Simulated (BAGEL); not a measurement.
**C3H7N (SMILES CN1CC1): HF/cc-pVDZ (density fitting with qzvpp-jkfit)**

Aim: the vertical ionisation energy of C3H7N at HF/cc-pVDZ (density fitting with qzvpp-jkfit), from 2 runs. 

The results are computed with BAGEL 1.2.2.

### 1 Starting point

C3H7N: 11 atoms, total charge 0, spin state singlet. As SMILES, `CN1CC1`. The coordinates come from a GFN2-xTB relaxation.

Bond lengths: C1–N2 1.441 Å, N2–C3 1.440 Å, N2–C4 1.440 Å, C3–C4 1.479 Å, C1–H5 1.090 Å, C1–H6 1.090 Å, C1–H7 1.100 Å, C3–H8 1.081 Å, C3–H9 1.086 Å, C4–H10 1.081 Å, C4–H11 1.086 Å. Some angles: C1–N2–C3 117.9°, C1–N2–C4 117.9°, C3–N2–C4 61.8°, N2–C3–C4 59.1°, N2–C4–C3 59.1°, N2–C1–H5 108.6°, N2–C1–H6 108.6°, N2–C1–H7 113.3°, N2–C3–H8 115.5°, N2–C3–H9 118.8°.

### 2 A single-point energy at HF/cc-pVDZ (density fitting with qzvpp-jkfit)

hf.json

```json
{ "bagel" : [

{
  "title" : "molecule",
  "basis" : "cc-pvdz.json",
  "df_basis" : "qzvpp-jkfit",
  "angstrom" : true,
  "geometry" : [
    { "atom" : "C", "xyz" : [   -0.724910,    1.113150,   -0.409340 ] },
    { "atom" : "N", "xyz" : [   -0.597410,   -0.289110,   -0.105270 ] },
    { "atom" : "C", "xyz" : [    0.269670,   -0.667800,    0.979860 ] },
    { "atom" : "C", "xyz" : [    0.648070,   -0.937150,   -0.423990 ] },
    { "atom" : "H", "xyz" : [   -1.044080,    1.216840,   -1.446560 ] },
    { "atom" : "H", "xyz" : [   -1.491830,    1.540600,    0.236700 ] },
    { "atom" : "H", "xyz" : [    0.209890,    1.675610,   -0.268860 ] },
    { "atom" : "H", "xyz" : [   -0.089640,   -1.475440,    1.601730 ] },
    { "atom" : "H", "xyz" : [    0.809210,    0.109130,    1.512890 ] },
    { "atom" : "H", "xyz" : [    0.562600,   -1.939820,   -0.818680 ] },
    { "atom" : "H", "xyz" : [    1.448440,   -0.346020,   -0.858480 ] }
  ]
},
{ "title" : "hf" },
{ "title" : "print", "file" : "orbitals.molden", "orbitals" : true }

]}
```

The basis set cc-pVDZ is read from a file made from the Basis Set Exchange's data (not shown).

On the command line:

```sh
$ BAGEL_NUM_THREADS=1 BAGEL hf.json > hf.out
```

Standard output:

```text
* using 1 threads per process

  ===============================================================
  ===============================================================

  *** Geometry ***

  { "atom" : "C", "xyz" : [     -1.369881,      2.103549,     -0.773540 ] },
  { "atom" : "N", "xyz" : [     -1.128941,     -0.546339,     -0.198931 ] },
  { "atom" : "C", "xyz" : [      0.509602,     -1.261959,      1.851667 ] },
  { "atom" : "C", "xyz" : [      1.224675,     -1.770957,     -0.801225 ] },
  { "atom" : "H", "xyz" : [     -1.973025,      2.299494,     -2.733602 ] },
  { "atom" : "H", "xyz" : [     -2.819150,      2.911312,      0.447298 ] },
  { "atom" : "H", "xyz" : [      0.396635,      3.166444,     -0.508072 ] },
  { "atom" : "H", "xyz" : [     -0.169395,     -2.788178,      3.026831 ] },
  { "atom" : "H", "xyz" : [      1.529185,      0.206226,      2.858948 ] },
  { "atom" : "H", "xyz" : [      1.063160,     -3.665729,     -1.547081 ] },
  { "atom" : "H", "xyz" : [      2.737155,     -0.653883,     -1.622292 ] },

  Number of auxiliary basis functions:      428

  Since a DF basis is specified, we compute 2- and 3-index integrals:
    o Being stored without compression. Storage requirement is 0.028 GB

  Number of basis functions:       91
  Number of electrons      :       32

    * METHOD: MOLECULE                             0.53

  *** RHF ***

  === Nuclear Repulsion ===
   127.8828406248

      * DIIS with orbital gradients will be used.

  === RHF iteration (cc-pvdz.json) ===
      0       -171.93203517          0.01420251           0.08
      1       -172.05449216          0.00729816           0.08
      2       -172.07989558          0.00175991           0.08
      3       -172.08211767          0.00044671           0.08
      4       -172.08224088          0.00009851           0.08
      5       -172.08225236          0.00002974           0.08
      6       -172.08225364          0.00001050           0.08
      7       -172.08225383          0.00000305           0.08
      8       -172.08225384          0.00000087           0.08
      9       -172.08225384          0.00000024           0.08
     10       -172.08225384          0.00000010           0.08
     11       -172.08225384          0.00000004           0.08
     12       -172.08225384          0.00000001           0.08
    * SCF iteration converged.

    * Permanent dipole moment:
           (   -0.429954,    -0.245539,    -0.068759) a.u.

    * METHOD: HF                                   1.34

    * METHOD: PRINT                                0.02

  ===============================================================
```

It took 2.3 s on 1 thread of Intel Xeon at 2.50GHz (Skylake/Cascade Lake), shared host.

### 3 The doublet cation

hf.json

```json
{ "bagel": [

{
  "title": "molecule",
  "basis": "cc-pvdz.json",
  "df_basis": "qzvpp-jkfit",
  "angstrom": "true",
  "geometry": [
    { "atom": "C", "xyz": [   -0.724910,    1.113150,   -0.409340 ] },
    { "atom": "N", "xyz": [   -0.597410,   -0.289110,   -0.105270 ] },
    { "atom": "C", "xyz": [    0.269670,   -0.667800,    0.979860 ] },
    { "atom": "C", "xyz": [    0.648070,   -0.937150,   -0.423990 ] },
    { "atom": "H", "xyz": [   -1.044080,    1.216840,   -1.446560 ] },
    { "atom": "H", "xyz": [   -1.491830,    1.540600,    0.236700 ] },
    { "atom": "H", "xyz": [    0.209890,    1.675610,   -0.268860 ] },
    { "atom": "H", "xyz": [   -0.089640,   -1.475440,    1.601730 ] },
    { "atom": "H", "xyz": [    0.809210,    0.109130,    1.512890 ] },
    { "atom": "H", "xyz": [    0.562600,   -1.939820,   -0.818680 ] },
    { "atom": "H", "xyz": [    1.448440,   -0.346020,   -0.858480 ] }
  ]
},
{ "title": "uhf", "charge": 1, "nopen": 1 },
{ "title": "print", "file": "orbitals.molden", "orbitals": "true" }

]}
```

The basis set cc-pVDZ is read from a file made from the Basis Set Exchange's data (not shown).

On the command line:

```sh
$ BAGEL_NUM_THREADS=1 BAGEL hf.json > hf.out
```

Standard output:

```text
* using 1 threads per process

  ===============================================================
  ===============================================================

  *** Geometry ***

  { "atom" : "C", "xyz" : [     -1.369881,      2.103549,     -0.773540 ] },
  { "atom" : "N", "xyz" : [     -1.128941,     -0.546339,     -0.198931 ] },
  { "atom" : "C", "xyz" : [      0.509602,     -1.261959,      1.851667 ] },
  { "atom" : "C", "xyz" : [      1.224675,     -1.770957,     -0.801225 ] },
  { "atom" : "H", "xyz" : [     -1.973025,      2.299494,     -2.733602 ] },
  { "atom" : "H", "xyz" : [     -2.819150,      2.911312,      0.447298 ] },
  { "atom" : "H", "xyz" : [      0.396635,      3.166444,     -0.508072 ] },
  { "atom" : "H", "xyz" : [     -0.169395,     -2.788178,      3.026831 ] },
  { "atom" : "H", "xyz" : [      1.529185,      0.206226,      2.858948 ] },
  { "atom" : "H", "xyz" : [      1.063160,     -3.665729,     -1.547081 ] },
  { "atom" : "H", "xyz" : [      2.737155,     -0.653883,     -1.622292 ] },

  Number of auxiliary basis functions:      428

  Since a DF basis is specified, we compute 2- and 3-index integrals:
    o Being stored without compression. Storage requirement is 0.028 GB

  Number of basis functions:       91
  Number of electrons      :       32

    * METHOD: MOLECULE                             0.53

  *** Open-shell HF ***

  === Nuclear Repulsion ===
   127.8828406248

      * DIIS with orbital gradients will be used.

  === UHF iteration (cc-pvdz.json) ===
      0       -171.66725131          0.02054804           0.21
      1       -171.77460974          0.00673527           0.21
      2       -171.78822272          0.00293868           0.20
      3       -171.79225690          0.00154613           0.21
      4       -171.79396600          0.00078770           0.18
      5       -171.79481204          0.00045350           0.17
      6       -171.79505733          0.00023798           0.21
      7       -171.79516928          0.00015268           0.21
      8       -171.79522995          0.00004155           0.19
      9       -171.79523391          0.00001729           0.22
     10       -171.79523443          0.00000799           0.20
     11       -171.79523457          0.00000306           0.23
     12       -171.79523458          0.00000129           0.20
     13       -171.79523458          0.00000068           0.22
     14       -171.79523459          0.00000047           0.24
     15       -171.79523459          0.00000021           0.18
     16       -171.79523459          0.00000009           0.19
     17       -171.79523459          0.00000006           0.17
     18       -171.79523459          0.00000003           0.19
     19       -171.79523459          0.00000001           0.18
     20       -171.79523459          0.00000001           0.20
    * SCF iteration converged.

    * S^2 (UHF) is 0.7614

    * Permanent dipole moment:
           (   -0.233836,    -0.028732,    -0.057185) a.u.

    * METHOD: UHF                                  4.52

    * METHOD: PRINT                                0.03

  ===============================================================
```

Wall time 5.7 s (1 thread of Intel Xeon at 2.50GHz (Skylake/Cascade Lake), shared host).

### 4 What came out

At HF/cc-pVDZ (density fitting with qzvpp-jkfit):

| quantity | value |
| --- | --- |
| singlet C3H7N: total energy | -172.08225 Eh |
| singlet C3H7N: dipole moment | 1.27 D |
| singlet C3H7N: HOMO energy | -9.99 eV |
| singlet C3H7N: LUMO energy | 5.18 eV |
| singlet C3H7N: HOMO–LUMO gap | 15.17 eV |
| doublet cation: total energy | -171.79523 Eh |
| doublet cation: ⟨S²⟩ | 0.761 |
| vertical ionisation energy (to the doublet cation) | 7.810 eV |

**Reading.** Removing an electron at fixed nuclei costs 7.81 eV (180 kcal/mol). −ε(HOMO) before ionisation, 9.99 eV, is 2.18 eV above this ionisation energy.
